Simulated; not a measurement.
CH$_{5}$N, charge -1, doublet, at the geometry of the source list (a state made from the parent by changing its charge; the spin is typed, not shown lowest) (a gas-phase anion, which may not be bound at this level); SC-NEVPT2/def2-SVP, CASSCF(5,7).

Here is a job for the program.
Input:
```yaml
crystal:
  periodic: [false, false, false]
  atoms:
    - {symbol: C, position_ang: [-0.56270000, 0.10050000, -0.01930000]}
    - {symbol: N, position_ang: [0.84650000, -0.09840000, -0.29400000]}
    - {symbol: H, position_ang: [-1.13690000, -0.60270000, -0.62200000]}
    - {symbol: H, position_ang: [-0.83590000, 1.11110000, -0.31820000]}
    - {symbol: H, position_ang: [-0.85060000, -0.03730000, 1.03500000]}
    - {symbol: H, position_ang: [1.13390000, -1.03310000, -0.01920000]}
    - {symbol: H, position_ang: [1.40570000, 0.56000000, 0.23770000]}
basis:
  gaussian:
    orbitals: def2-SVP
total_charge: -1
correlation: {method: sc_nevpt2, electrons: all, active_space: {window: {electrons: 5, orbitals: 7}}}
magnetization: {spin_polarized: false, initial_magnetization: 1}
```

Q: Write the output that the program gives for this input, abridged.

A: 
```
Functional definition: HF
548 factors; integrals over basis functions are off by at most 1.3e-3 eV
mean field evaluation 1: about -2583.1196 eV, gradient 1.8e1 eV
mean field evaluation 2: about -2583.1245 eV, gradient 1.8e1 eV
mean field evaluation 4: about -2584.2685 eV, gradient 2.3e0 eV
mean field evaluation 8: about -2584.2933 eV, gradient 4.8e-2 eV
mean field evaluation 16: about -2584.2933 eV, gradient 8.3e-2 eV
a density is far from that of the atoms, so the factors are made again for it
573 factors; integrals over basis functions are off by at most 1.2e-3 eV
mean field evaluation 32: about -2584.2934 eV, gradient 1.3e-6 eV
mean field -2584.29337678 eV, -94.9710298999 hartree, gradient 1.3e-6 eV, S^2 0.750000; 5 other end points of the search recorded, 0 dependent functions left out
reference -2584.29337678 eV, -94.9710298999 hartree; 10, 9 occupied and 43, 44 virtual orbitals, 573 factors
state -2585.84578856 eV, -95.0280799804 hartree
state -2585.84578856 eV, -95.0280799804 hartree; corrected -2593.74860299 eV, -95.3185030539 hartree
state -2585.79487820 eV, -95.0262090591 hartree
state -2585.79487820 eV, -95.0262090591 hartree; corrected -2593.67592641 eV, -95.3158322387 hartree
state -2585.84578856 eV, -95.0280799804 hartree; corrected -2593.74860299 eV, -95.3185030539 hartree
the orbitals are reached from a further start. From the first start the search ends at -2585.79487549 eV, -95.0262089596 hartree
Total energy: -2593.74860299 eV, -95.3185030539 hartree
```
